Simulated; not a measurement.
Job for the program: R-CCSD(T)/aug-cc-pV(T+d)Z on C2H2 (SMILES C#C). Files ending in .json are basis or fitting sets from the Basis Set Exchange.

Input:
```yaml
crystal:
  periodic: [false, false, false]
  atoms:
    - {symbol: C, position_ang: [-0.14618371, -0.07036537, 0.10699176]}
    - {symbol: C, position_ang: [-1.21301724, -0.45623640, 0.49119218]}
    - {symbol: H, position_ang: [0.79929858, 0.27475184, -0.23652687]}
    - {symbol: H, position_ang: [-2.16260394, -0.79545715, 0.82920939]}
basis:
  gaussian:
    orbitals: aug-cc-pV_T+d_Z.json
magnetization: {spin_polarized: false}
correlation: {method: ccsd_t, electrons: outside_noble_gas}
scf: {lower_state_search: off}
```

It printed:

```
WARN dft: RAYON_NUM_THREADS=1 ignored (pool sized by the plan → 1); use --threads N
Functional definition: HF
these checks for a lower state are left out or cut short: stability, starts, cluster_reference, orbital_swaps, neighbouring_geometries, increment
integrals: 0.28 GiB planned
800 factors; integrals over basis functions are off by at most 5.3e-4 eV
mean field: 0.22 GiB planned
mean field evaluation 1: about -2089.5648 eV, gradient 2.5e1 eV
mean field evaluation 2: about -2089.5661 eV, gradient 2.5e1 eV
mean field evaluation 4: about -2091.1990 eV, gradient 1.8e0 eV
mean field evaluation 8: about -2091.2103 eV, gradient 4.3e-5 eV
mean field -2091.21034726 eV, -76.8505627886 hartree, gradient 9.7e-7 eV, S^2 0.000000; 0 other end points of the search recorded, 0 dependent functions left out
2 core orbitals not correlated
reference -2091.21034726 eV, -76.8505627886 hartree; 5, 5 occupied and 131, 131 virtual orbitals, 800 factors
second order -8.51999960 eV of doubles, -0.00000000 eV of singles
coupled cluster: 0.72 GiB planned
cycle   1  -8.50957129 eV  change    1.0e-2 eV  update   7.1e-2
cycle   2  -8.76930700 eV  change   -2.6e-1 eV  update   2.3e-2
cycle   3  -8.82842934 eV  change   -5.9e-2 eV  update   1.1e-2
cycle   4  -8.83054019 eV  change   -2.1e-3 eV  update   3.0e-3
cycle   5  -8.83246822 eV  change   -1.9e-3 eV  update   8.4e-4
cycle   6  -8.83263706 eV  change   -1.7e-4 eV  update   2.1e-4
cycle   7  -8.83269517 eV  change   -5.8e-5 eV  update   4.6e-5
cycle   8  -8.83272216 eV  change   -2.7e-5 eV  update   1.4e-5
cycle   9  -8.83272192 eV  change    2.4e-7 eV  update   3.6e-6
perturbative correction -0.45562216 eV, -0.0167438054 hartree
Total energy: -2100.49869134 eV, -77.1919031376 hartree
Checks for a lower state left out: stability, starts, cluster_reference, orbital_swaps, neighbouring_geometries, increment
```

The calculation finished and met its thresholds.

Cost: about 8 core-seconds (a rough figure).
